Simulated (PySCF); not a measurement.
OS, triplet, geometry from GFN2-xTB. Base run: BLYP/pcseg-1 (PySCF).

Geometry (Å):
```xyz
2

O      0.0000     0.0000    -0.9780
S      0.0000     0.0000     0.4890
```
Charge 0, spin multiplicity 3.
Orbitals are unrestricted.
All else is at PySCF's defaults.
Base energy -473.32901 Eh.

Each row names what was changed in the base input (with any setting that the change needs).

| change | ΔE vs base (eV) | <S^2> | SCF cycles | outcome |
|---|---|---|---|---|
| base | 0.00 | 2.003 | 9 | converged |
| reference = restricted open-shell | 0.04 | 2.000 | 9 | converged |
| charge = 0; multiplicity = 5; reference = restricted open-shell | - | - | 50 | not converged |
| charge = 0; multiplicity = 1 | - | - | 50 | not converged |
| charge = 1; multiplicity = 4 | 14.23 | 3.755 | 9 | converged |
| charge = 0; multiplicity = 5 | 9.18 | 6.002 | 9 | converged |
| charge = -1; multiplicity = 2 | -0.11 | 0.751 | 10 | converged |
| charge = 2; multiplicity = 3 | 34.00 | 2.005 | 12 | converged |
| charge = 0; multiplicity = 7 | 25.55 | 12.003 | 11 | converged |
| charge = 1; multiplicity = 2 | 10.13 | 0.752 | 11 | converged |

Open shells are given as the SCF converged; they aren't shown to be the lowest states, and a large step between rows can be another state.

All states are at the same geometry, so the differences are vertical. Another spin state of an ion may lie lower. Anions depend strongly on diffuse functions, and one that lies above the neutral species isn't bound at this level. A row whose <S^2> is well above S(S+1) is a mixture of spin states.
